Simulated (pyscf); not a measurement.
PySCF, gas phase, ωB97X-D3(BJ)/def2-SVP geometries.

**Question.** For the elementary gas-phase step silanone (O=SiH₂) + ammonia (NH₃) → H₂N–SiH=O + hydrogen (H₂) (singlet surface; H–Si, H–N broken, N–Si, H–H formed), what barrier and reaction energy does ωB97M-D3(BJ)/def2-TZVP give, measured from the separated reactants?

**Answer.** ΔE‡ = 0.40 eV, ΔE = -0.92 eV. Zero-point energy shifts the barrier by +0.01 eV. It is a four-centre exchange, with an imaginary mode of 1460i cm⁻¹. On the reactant side the descent ends in an adduct with a N–Si contact, 1.38 eV under the separated species and 1.75 eV under the saddle at ωB97X-D3(BJ)/def2-TZVP. What is counted as formed (N–Si) is already present as a longer contact in the reactant adduct; forming that adduct is a step of its own. At the saddle there is also a short H–Si contact that neither side keeps. The same reactants have a lower exit, to H₂N–SiH₂–OH (barrier -0.85 eV at ωB97M-D3(BJ)/def2-TZVP, against +0.40 eV here). H₂N–SiH=O lies 0.32 eV over its isomer H₂N–Si:–OH [singlet] (electronic energy, ωB97M-D3(BJ)/def2-TZVP). This is the saddle that the search found; another between the same sides may lie lower.
